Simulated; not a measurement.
Input (PBE0/def2-TZVPD) for the doublet anion of propane at the neutral molecule's geometry. Propane does not bind an extra electron: only the finite basis holds it here, so the energy depends on how diffuse the basis is.

Input:
```yaml
crystal:
  periodic: [false, false, false]
  atoms:
    - {symbol: C, position_ang: [-0.00139165, -0.00334083, 0.58589379]}
    - {symbol: C, position_ang: [0.00267198, 1.27254219, -0.25206775]}
    - {symbol: C, position_ang: [-0.00144008, -1.26958484, -0.26657299]}
    - {symbol: H, position_ang: [-0.87744234, -0.00566370, 1.24134070]}
    - {symbol: H, position_ang: [0.87153550, -0.00851641, 1.24547871]}
    - {symbol: H, position_ang: [0.00264334, 2.16564392, 0.37573330]}
    - {symbol: H, position_ang: [-0.00436951, -2.16978780, 0.35099555]}
    - {symbol: H, position_ang: [0.88562788, 1.31645313, -0.89469099]}
    - {symbol: H, position_ang: [-0.87708528, 1.31932823, -0.89886150]}
    - {symbol: H, position_ang: [-0.88133215, -1.30614068, -0.91384229]}
    - {symbol: H, position_ang: [0.88138101, -1.30901578, -0.90967178]}
basis:
  gaussian:
    orbitals: def2-TZVPD
hamiltonian:
  xc: {name: PBE0}
total_charge: -1
magnetization: {spin_polarized: true, initial_magnetization: 1}
```

End of the output:

```
WARN dft: RAYON_NUM_THREADS=4 ignored (pool sized by the plan → 4); use --threads N
Functional definition: PBE0
integrals: 0.06 GiB planned
930 factors; their error is unknown
mean field: 0.97 GiB planned
mean field evaluation 1: about -3234.2354 eV, gradient 2.5e1 eV
mean field evaluation 2: about -3233.3208 eV, gradient 2.9e1 eV
mean field evaluation 4: about -3237.4675 eV, gradient 9.1e-1 eV
mean field evaluation 8: about -3237.4325 eV, gradient 6.9e-2 eV
mean field evaluation 16: about -3237.4327 eV, gradient 2.3e-3 eV
mean field evaluation 32: about -3236.9566 eV, gradient 2.1e0 eV
mean field evaluation 64: about -3237.1039 eV, gradient 2.7e0 eV
integrals: 0.27 GiB planned
a density is far from that of the atoms, so the factors are made again for it
1327 factors; integrals over basis functions are off by at most 6.8e-4 eV
mean field: 1.23 GiB planned
mean field -3237.43271174 eV, -118.9734577457 hartree, gradient 6.1e-6 eV, S^2 0.750229; 0 other end points of the search recorded, 0 dependent functions left out
reference -3237.43274447 eV, -118.9734589487 hartree; 14, 13 occupied and 169, 170 virtual orbitals, 1327 factors
Total energy: -3237.43274447 eV, -118.9734589487 hartree
```
